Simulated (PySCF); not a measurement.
C4H5O2 (doublet state).
Cartesian coordinates in Å at the GFN2-xTB level; atoms count from 1:
```xyz
11
C4H5O2 angstrom
C     -2.172   -0.434    0.147
C     -0.841   -0.602   -0.074
C      0.110    0.398    0.103
C      1.512    0.152   -0.150
O      1.995   -0.897   -0.522
O      2.273    1.246    0.074
H     -2.873   -1.235   -0.004
H     -2.567    0.510    0.482
H     -0.468   -1.561   -0.410
H     -0.166    1.386    0.435
H      3.202    1.039   -0.106
```

The hyperfine couplings belong to this conformer and change with its torsions.

As a line formula: `[CH2]/C=C/C(=O)O` [radical].

Level of theory: UKS B3LYP, pcH-1 on C H O, non-relativistic, mean-field spin-orbit, GIAO (PySCF 2.14.0). The structure is a single GFN2-xTB conformer in the gas phase; no vibrational or solvent corrections. A GFN2-xTB geometry isn't a minimum of the functional, and hyperfine couplings can be far from their values at a DFT geometry. The SCF solution wasn't tested for stability. ⟨S²⟩ is 0.775 where a pure state has 0.75.

Largest spin populations (Mulliken): C3 (+0.62), C1 (+0.60), C2 (-0.24) and O5 (+0.12). The positive populations add up to 1.36 and the negative ones to -0.36, together 2S = 1. The angles at C3 add up to 360.0°, so it is planar.

**Question.** McConnell's relation a(H) = Q·ρ ties the coupling of a proton on a planar π carbon to the spin population of that carbon. What Q do the computed values give?

**Answer.** 
```tsv
H	C	ρ(C)	a(H) (G)	a/ρ (G)
H7	C1	+0.597	-13.35	-22.4
H8	C1	+0.597	-12.65	-21.2
H9	C2	-0.235	+3.99	-16.9
H10	C3	+0.617	-13.59	-22.0
```

A least-squares line through the origin gives Q = -21.6 G with Mulliken populations. In every row coupling and population have opposite signs. Where ρ is negative the coupling is positive.

**Question.** Leave H10 and its like out of the fit. How well does the relation then predict its coupling?

**Answer.** The other protons give Q = -21.4 G, so a = -21.4 × 0.617 ≈ -13.22 G, against the computed -13.59 G.

Couplings in gauss use g_iso = 2.0032.

Time and hardware: the PySCF run behind this (11 atoms in its input) took 24 s (wall time) on one thread of Intel Xeon at 2.6 GHz, with a peak memory of 0.68 GiB. The host was shared, so the time is rough.
